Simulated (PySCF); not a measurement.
# C₅H₈O: a tour of settings, part 2 of 2

PySCF 2.14.0. Atoms count from 0. Earlier steps stand in the parts before.

## 6. Indirect couplings: PBE0/6-311G**

What the job is given:

```
{"job": {"kind": "j", "xc": "PBE0", "basis": "6-311G**", "scf": {"conv": 1e-11}}, "charge": 0, "multiplicity": 1}
C     -1.819624    -0.302220     0.183522
C     -0.514782    -0.106849     0.962797
C      0.216079     1.134650     0.537598
C      1.372866     0.807964    -0.008745
C      1.539859    -0.679474     0.026614
O      0.400791    -1.170223     0.711802
H     -1.619488    -0.292975    -0.885204
H     -2.260510    -1.259249     0.447465
H     -2.519682     0.493712     0.423650
H     -0.740323    -0.100047     2.040181
H     -0.206786     2.113186     0.663759
H      2.118684     1.455078    -0.430596
H      1.589509    -1.107986    -0.986190
H      2.442729    -0.986040     0.571204
```

Level: PBE0/6-311G** indirect spin-spin coupling, non-relativistic, gas phase.

The log of the run:

```text
final grid: 110224 points
cycle   1  E = -270.2107331134  dE =  8.512e-01  |g| = 6.068e-01  |ddm| = 2.922e+00
cycle   2  E = -270.1499202565  dE =  6.081e-02  |g| = 8.513e-01  |ddm| = 1.185e+00
cycle   3  E = -270.2835579399  dE = -1.336e-01  |g| = 9.400e-02  |ddm| = 7.580e-01
cycle   4  E = -270.2850859791  dE = -1.528e-03  |g| = 3.461e-02  |ddm| = 7.862e-02
cycle   5  E = -270.2853583847  dE = -2.724e-04  |g| = 4.739e-03  |ddm| = 2.944e-02
cycle   6  E = -270.2853626144  dE = -4.230e-06  |g| = 1.071e-03  |ddm| = 4.758e-03
cycle   7  E = -270.2853628183  dE = -2.039e-07  |g| = 5.585e-04  |ddm| = 1.153e-03
cycle   8  E = -270.2853628926  dE = -7.430e-08  |g| = 1.427e-04  |ddm| = 4.813e-04
cycle   9  E = -270.2853628975  dE = -4.832e-09  |g| = 3.219e-05  |ddm| = 1.321e-04
cycle  10  E = -270.2853628977  dE = -2.374e-10  |g| = 7.220e-06  |ddm| = 2.975e-05
cycle  11  E = -270.2853628977  dE = -1.216e-11  |g| = 1.065e-06  |ddm| = 7.617e-06
cycle  12  E = -270.2853628977  dE = -1.023e-12  |g| = 2.518e-07  |ddm| = 1.504e-06
converged SCF energy = -270.2853628977

Indirect spin-spin couplings (Hz)
  i      j    bonds     total        FC       PSO       DSO        SD
  0 C    1 C    1     35.286    35.682    -0.636     0.240         -
  0 C    2 C    2     -0.948    -0.756    -0.217     0.024         -
  0 C    3 C    3      2.357     2.301     0.108    -0.053         -
  0 C    4 C    3     -1.033    -1.015     0.038    -0.056         -
  0 C    5 O    2     -4.406    -4.536     0.137    -0.007         -
  0 C    6 H    1    118.997   117.205     1.048     0.744         -
  0 C    7 H    1    118.777   116.989     1.085     0.703         -
  0 C    8 H    1    114.079   112.160     1.221     0.698         -
  0 C    9 H    2     -0.870    -0.737    -0.012    -0.120         -
  0 C   10 H    3      1.242     1.277     0.040    -0.075         -
  0 C   11 H    4     -1.970    -1.920     0.287    -0.336         -
  0 C   12 H    4      4.456     4.493     0.079    -0.117         -
  0 C   13 H    4      5.125     5.201     0.341    -0.417         -
  1 C    2 C    1     37.962    39.402    -1.725     0.285         -
  1 C    3 C    2      2.593     2.781    -0.206     0.018         -
  1 C    4 C    2      0.901     1.352    -0.444    -0.007         -
  1 C    5 O    1     23.025    23.391    -0.211    -0.155         -
  1 C    6 H    2     -6.257    -6.203    -0.055     0.000         -
  1 C    7 H    2     -5.890    -5.830    -0.049    -0.011         -
  1 C    8 H    2     -0.966    -1.018     0.059    -0.007         -
  1 C    9 H    1    136.587   135.454    -0.095     1.229         -
  1 C   10 H    2      9.350     9.533    -0.011    -0.171         -
  1 C   11 H    3      8.508     8.623     0.393    -0.508         -
  1 C   12 H    3     -0.702    -0.521     0.180    -0.361         -
  1 C   13 H    3      1.718     1.893     0.264    -0.440         -
  2 C    3 C    1     77.243    85.747    -8.728     0.225         -
  2 C    4 C    2      2.092     2.267    -0.180     0.005         -
  2 C    5 O    2      1.331     0.964     0.370    -0.003         -
  2 C    6 H    3      2.788     2.754    -0.095     0.129         -
  2 C    7 H    3      7.492     7.594     0.311    -0.413         -
  2 C    8 H    3      0.955     0.973    -0.085     0.067         -
  2 C    9 H    2     -3.664    -3.523    -0.094    -0.048         -
  2 C   10 H    1    153.779   152.741     0.101     0.938         -
  2 C   11 H    2      1.940     3.487    -1.018    -0.529         -
  2 C   12 H    3      4.323     4.585     0.118    -0.380         -
  2 C   13 H    3      4.591     4.845     0.158    -0.411         -
  3 C    4 C    1     36.966    38.361    -1.646     0.251         -
  3 C    5 O    2      1.098     0.703     0.395    -0.000         -
  3 C    6 H    4     -0.294    -0.257    -0.044     0.007         -
  3 C    7 H    4      0.548     0.624     0.298    -0.374         -
  3 C    8 H    4     -0.202    -0.134     0.226    -0.294         -
  3 C    9 H    3      4.199     4.459     0.141    -0.401         -
  3 C   10 H    2      2.643     4.187    -1.019    -0.525         -
  3 C   11 H    1    153.276   152.231     0.157     0.888         -
  3 C   12 H    2     -4.863    -4.740    -0.026    -0.098         -
  3 C   13 H    2     -5.194    -5.052    -0.027    -0.115         -
  4 C    5 O    1     23.572    24.234    -0.525    -0.138         -
  4 C    7 H    4     -0.351    -0.291     0.250    -0.309         -
  4 C    9 H    3      1.668     1.851     0.279    -0.461         -
  4 C   10 H    3      8.697     8.816     0.425    -0.544         -
  4 C   11 H    2     10.191    10.401     0.047    -0.257         -
  4 C   12 H    1    132.720   131.584     0.110     1.025         -
  4 C   13 H    1    134.755   133.641     0.099     1.015         -
  5 O    6 H    3     -0.869    -0.936     0.081    -0.014         -
  5 O    7 H    3     -1.075    -0.935    -0.087    -0.052         -
  5 O    8 H    3     -7.081    -7.284    -0.040     0.243         -
  5 O    9 H    2     -9.431    -9.056    -0.405     0.030         -
  5 O   10 H    3     -1.158    -1.226    -0.233     0.300         -
  5 O   11 H    3     -1.154    -1.217    -0.238     0.301         -
  5 O   12 H    2     -6.679    -6.212    -0.544     0.077         -
  5 O   13 H    2     -8.959    -8.453    -0.572     0.066         -
  6 H    7 H    2    -11.924   -11.766     2.288    -2.447         -
  6 H    8 H    2    -12.321   -12.149     2.349    -2.521         -
  6 H    9 H    3     10.195    10.664     2.279    -2.747         -
  6 H   10 H    4     -0.252    -0.161     0.413    -0.504         -
  6 H   12 H    5     -0.167    -0.223    -0.629     0.686         -
  6 H   13 H    5     -0.479    -0.227     1.141    -1.392         -
  7 H    8 H    2    -12.809   -12.624     2.453    -2.638         -
  7 H    9 H    3      3.716     3.773     0.243    -0.299         -
  7 H   10 H    4     -0.343    -0.082     1.386    -1.648         -
  7 H   13 H    5     -0.228     0.011     1.142    -1.381         -
  8 H    9 H    3      1.751     1.766     0.211    -0.227         -
  8 H   10 H    4      0.196     0.088    -0.589     0.697         -
  8 H   12 H    5     -0.533    -0.303     0.996    -1.226         -
  8 H   13 H    5     -0.396    -0.126     1.334    -1.604         -
  9 H   10 H    3      1.976     2.064     0.608    -0.697         -
  9 H   11 H    4     -2.848    -2.467     1.565    -1.947         -
  9 H   12 H    4      6.756     7.175     1.928    -2.347         -
  9 H   13 H    4      3.196     3.481     0.978    -1.262         -
 10 H   11 H    3      5.547     5.995     0.717    -1.165         -
 10 H   12 H    4     -3.671    -3.289     1.560    -1.943         -
 10 H   13 H    4     -3.352    -2.967     1.584    -1.970         -
 11 H   12 H    3      2.134     2.269     0.770    -0.905         -
 11 H   13 H    3      2.268     2.391     0.716    -0.839         -
 12 H   13 H    2    -13.462   -13.288     1.876    -2.051         -
```

It took 8.8 s on 1 thread of AMD EPYC 9R45, shared host; peak memory 0.86 GiB.

The basis is not made for couplings: without tight functions at the nuclei these values are rough.

Key values: J(C2,H10) 153.8 Hz, J(C3,H11) 153.3 Hz, J(C1,H9) 136.6 Hz (means over like pairs).

## 7. Comparing the runs: electronic excitations

Excitations and ground-state properties, with basis size and wall time:

```tsv
run	lowest singlet (eV)	brightest (eV)	f	gap (eV)	α (Å³)	μ (D)	functions	time
CAM-B3LYP/3-21G	6.45	6.45	0.091	9.69	7.08	1.76	70	2.7 s
LDA/def2-SVPD	4.79	7.82	0.101	4.52	9.59	1.51	187	11 s
```

## 8. Side by side: spin-spin couplings

Couplings (Hz), each a mean over the pairs like the one named, with basis size and wall time:

```tsv
run	C3–H11	C2–H10	C1–H9	C4–H13	C4–H12	C0–H6	C2–C3	functions	time
HCTH407/6-31G* in dichloromethane	159.5	159.1	155.6	152.0	150.2	133.6	89.5	100	3.8 s
PBE0/6-311G**	153.3	153.8	136.6	134.8	132.7	117.3	77.2	156	8.8 s
```

## 9. Outcome

This closing draws on all 2 parts.

| quantity | value |
| --- | --- |
| lowest singlet (CAM-B3LYP/3-21G) | 6.45 eV (192 nm), f = 0.091 |
| lowest triplet | 4.51 eV |
| largest coupling of the table (HCTH407/6-31G*) | 1J(C,H) C3–H11, 159.5 Hz |
| range of the lowest singlet | 4.79 to 6.45 eV |
| range of J(C3,H11), mean over like pairs | 153.3 to 159.5 Hz |
| property runs in this session | 5, of which 1 failed and 0 gave unsound results |

In words: Single values in the summary come from the first run of each kind that ended normally (CAM-B3LYP/3-21G; HCTH407/6-31G*), which need not be the best level. The first singlet state (HOMO→LUMO 0.91, HOMO−1→LUMO 0.09) lies at 6.45 eV and is bright. The lowest triplet lies 1.94 eV below the lowest singlet. Of the pairs tabulated at HCTH407/6-31G*, C3–H11 couples most strongly (159.5 Hz; Fermi contact 158.6 Hz). Couplings across rotatable bonds belong to this one conformer; where others are populated, the observed values are averages. The lowest singlet runs from 4.79 eV (LDA/def2-SVPD) to 6.45 eV (CAM-B3LYP/3-21G), while the orbital gap spans 4.52 to 9.69 eV. The lowest state need not be the same one in every run. The runs solved for a few states only, so the brightest column depends on that window. The coupling C3–H11, as a mean over pairs of its kind, runs from 153.3 Hz (PBE0/6-311G**) to 159.5 Hz (HCTH407/6-31G* in dichloromethane). Couplings from bases without tight functions are rough.
